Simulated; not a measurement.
Input file:

```yaml
crystal:
  periodic: [false, false, false]
  atoms:
    - {symbol: Si, position_ang: [-0.971622, 0.000000, 0.000000]}
    - {symbol: H, position_ang: [-1.466494, 1.399708, 0.000000]}
    - {symbol: H, position_ang: [-1.466493, -0.699854, 1.212183]}
    - {symbol: H, position_ang: [-1.466494, -0.699854, -1.212183]}
    - {symbol: H, position_ang: [0.409378, 0.000000, 0.000000]}
    - {symbol: N, position_ang: [2.235378, 0.000000, 0.000000]}
basis:
  gaussian: {orbitals: STO-3G}
magnetization: {spin_polarized: false, initial_magnetization: 3}
correlation: {method: fic_mrcisd_q, electrons: all}
output: {forces: true}
```

```sh
$ dft run in.yaml --threads 1 --pin off --events-out ev --progress --plain --max-ram 2393MiB
```

(1) One thing in this input was set wrong on purpose, beside settings that are merely unusual. What is the gravest fault, and what does the program do?

Results:

(1) Method needs an active space. How the run ends: refused.
```
Error: this correlation method needs an active space: name one as the reference
```

Timing: the CCSD(T)/STO-3G run behind this (6 atoms in its input) lasted 0.03 s of wall time on one thread of Intel Xeon Platinum 8581C. The host was shared, and the program was a development build.
